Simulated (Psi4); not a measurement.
**SiO (SMILES O=[Si]): wB97X-V/def2-TZVPPD**

Aim: the vertical ionisation energy of SiO at wB97X-V/def2-TZVPPD, from 2 runs. 

Program for the calculation: Psi4 1.11.

5 further runs of the same task are left out: 3 that didn't finish, 2 set aside as unsound or not needed.

## (1) The molecule

SiO: 2 atoms, total charge 0, spin state singlet. As SMILES, `O=[Si]`. The shape is that of a PBE0-D4/def2-TZVP optimisation.

Bond lengths: O1–Si2 1.509 Å.

## (2) The energy at wB97X-V/def2-TZVPPD

calc.py

```python
import psi4

psi4.set_memory('1600 MB')
psi4.set_num_threads(1)
psi4.set_output_file('output.dat', False)

m = psi4.geometry("""
O     -0.640700     0.231500    -0.324000
Si     0.640700    -0.231500     0.324000
symmetry c1
no_reorient
no_com
""")

options = {'basis': 'def2-TZVPPD', 'puream': True, 'e_convergence': 1e-09, 'd_convergence': 1e-08, 'scf_type': 'pk', 'dft_radial_points': 99, 'dft_spherical_points': 590}
psi4.set_options(options)

e_tot, wfn = psi4.energy("wb97x-v", molecule=m, return_wfn=True)
print(f'wb97x-v energy: {e_tot:.10f} Eh')
```

Command:

```bash
$ python calc.py
```

output.dat, cut to the lines that bear on the results:

```text
[...]
  Running in c1 symmetry.
[...]
  Nuclear repulsion =   39.283332351226669
[...]
  Multiplicity = 1
[...]
  Nalpha       = 11
  Nbeta        = 11
[...]
    Number of basis functions: 88
[...]
   @RKS iter   1:  -364.45765351956805   -6.01443e-01   8.92050e-03 DIIS/ADIIS
[...]
   @RKS iter  11:  -364.68835812164969   -4.20641e-12   2.96611e-09 DIIS
[...]
    Orbital Energies [Eh]
    ---------------------
    Doubly Occupied:
       1A    -66.170700     2A    -19.197402     3A     -5.420818
       4A     -3.772363     5A     -3.772363     6A     -3.764804
       7A     -1.069065     8A     -0.548076     9A     -0.440095
      10A     -0.440095    11A     -0.412389
[...]
  @RKS Final Energy:  -364.68835812164969
   => Energetics <=
    Nuclear Repulsion Energy =             39.2833323512266688
    One-Electron Energy =                -583.1286677906907698
    Two-Electron Energy =                 200.8526948062254860
    DFT Exchange-Correlation Energy =     -21.7887184010336874
    Empirical Dispersion Energy =           0.0000000000000000
    VV10 Nonlocal Energy =                  0.0930009126225848
    Total Energy =                       -364.6883581216496850
[...]
 Multipole Moments:
 ------------------------------------------------------------------------------------
     Multipole            Electronic (a.u.)      Nuclear  (a.u.)        Total (a.u.)
 ------------------------------------------------------------------------------------
 L = 1.  Multiply by 2.5417464519 to convert [e a0] to [Debye]
 Dipole X            :         -6.1840858            7.2644852            1.0803994
 Dipole Y            :          2.2344558           -2.6248296           -0.3903737
 Dipole Z            :         -3.1272730            3.6736276            0.5463546
 Magnitude           :                                                    1.2720683
[...]
```

On the terminal:

```text
wb97x-v energy: -364.6883581216 Eh
```

It took 18 s on 1 thread of Intel Xeon Platinum 8223CL at 3.00GHz (Skylake/Cascade Lake), shared host; peak memory 0.64 GiB.

## (3) The doublet cation at the same level

input.json

```json
{
 "schema_name": "qcschema_input",
 "schema_version": 1,
 "molecule": {
  "schema_name": "qcschema_molecule",
  "schema_version": 2,
  "symbols": ["O", "Si"],
  "geometry": [-1.21074753, 0.4374716, -0.61227126, 1.21074753, -0.4374716, 0.61227126],
  "molecular_charge": 1,
  "molecular_multiplicity": 2,
  "fix_symmetry": "c1",
  "fix_com": true,
  "fix_orientation": true
 },
 "driver": "energy",
 "model": {
  "method": "wb97x-v",
  "basis": "def2-TZVPPD"
 },
 "keywords": {
  "reference": "uks",
  "puream": true,
  "e_convergence": 1e-09,
  "d_convergence": 1e-08,
  "scf_type": "pk",
  "dft_radial_points": 99,
  "dft_spherical_points": 590,
  "maxiter": 100
 }
}
```

Command:

```bash
$ psi4 --qcschema input.json -n 1 --memory 1600MB
```

stdout, cut to the lines that bear on the results:

```text
[...]
  Running in c1 symmetry.
[...]
  Nuclear repulsion =   39.283332356482084
[...]
  Multiplicity = 2
[...]
  Nalpha       = 11
  Nbeta        = 10
[...]
    Number of basis functions: 88
[...]
   @UKS iter   1:  -363.98808050735721   -1.31869e-01   8.70290e-03 ADIIS/DIIS
[...]
   @UKS iter  15:  -364.26396646702455   -1.15961e-11   5.70971e-09 DIIS
[...]
   @S^2 Observed:                7.620621548E-01
[...]
    Orbital Energies [Eh]
    ---------------------
    Alpha Occupied:
       1A    -66.548989     2A    -19.554046     3A     -5.789732
       4A     -4.139543     5A     -4.139543     6A     -4.139511
       7A     -1.418305     8A     -0.897597     9A     -0.764149
      10A     -0.764149    11A     -0.757622
    Alpha Virtual:
      12A     -0.276541    13A     -0.276541    14A     -0.157852
      15A     -0.099447    16A     -0.047144    17A     -0.047144
      18A     -0.025879    19A     -0.025879    20A     -0.020667
      21A     -0.003376    22A     -0.003376    23A      0.029728
      24A      0.107478    25A      0.128795    26A      0.128795
[...]
  @UKS Final Energy:  -364.26396646702455
   => Energetics <=
    Nuclear Repulsion Energy =             39.2833323564820844
    One-Electron Energy =                -575.4986962483228581
    Two-Electron Energy =                 193.4984806838644147
    DFT Exchange-Correlation Energy =     -21.6370970995399503
    Empirical Dispersion Energy =           0.0000000000000000
    VV10 Nonlocal Energy =                  0.0900138404917262
    Total Energy =                       -364.2639664670246020
[...]
 Multipole Moments:
 ------------------------------------------------------------------------------------
     Multipole            Electronic (a.u.)      Nuclear  (a.u.)        Total (a.u.)
 ------------------------------------------------------------------------------------
 L = 1.  Multiply by 2.5417464519 to convert [e a0] to [Debye]
 Dipole X            :         -5.4460942            7.2644852            1.8183910
 Dipole Y            :          1.9678021           -2.6248296           -0.6570275
 Dipole Z            :         -2.7540729            3.6736276            0.9195546
 Magnitude           :                                                    2.1409838
[...]
```

The result, in JSON:

```text
{
 "driver": "energy",
 "model": {
  "method": "wb97x-v",
  "basis": "def2-TZVPPD"
 },
 "success": true,
 "return_result": -364.26396646702455,
 "properties": {
  "calcinfo_nbasis": 88,
  "calcinfo_nmo": 88,
  "calcinfo_nalpha": 11,
  "calcinfo_nbeta": 10,
  "calcinfo_natom": 2,
  "nuclear_repulsion_energy": 39.283332356482084,
  "return_energy": -364.26396646702455,
  "scf_one_electron_energy": -575.4986962483229,
  "scf_two_electron_energy": 193.49848068386441,
  "scf_vv10_energy": 0.09001384049172621,
  "scf_xc_energy": -21.63709709953995,
  "scf_dipole_moment": [1.8183909782618715, -0.6570275170671565, 0.9195546273331106],
  "scf_total_energy": -364.26396646702455,
  "scf_iterations": 15
 }
}
```

Wall time 25 s (1 thread of Intel Xeon Platinum 8223CL at 3.00GHz (Skylake/Cascade Lake), shared host); peak memory 0.65 GiB.

## (4) What came out

Level: wB97X-V/def2-TZVPPD.

| quantity | value |
| --- | --- |
| singlet SiO: total energy | -364.68836 Eh |
| singlet SiO: dipole moment | 3.23 D |
| singlet SiO: HOMO energy | -11.22 eV |
| singlet SiO: LUMO energy | 0.06 eV |
| singlet SiO: HOMO–LUMO gap | 11.28 eV |
| doublet cation: total energy | -364.26397 Eh |
| doublet cation: HOMO energy (highest over α and β) | -20.36 eV |
| doublet cation: LUMO energy (lowest over α and β) | -11.92 eV |
| doublet cation: ⟨S²⟩ | 0.762 |
| vertical ionisation energy (to the doublet cation) | 11.548 eV |

What this shows: The vertical ionisation energy comes to 11.55 eV (266 kcal/mol). −ε(HOMO) before ionisation, 11.22 eV, is 0.33 eV below this ionisation energy.
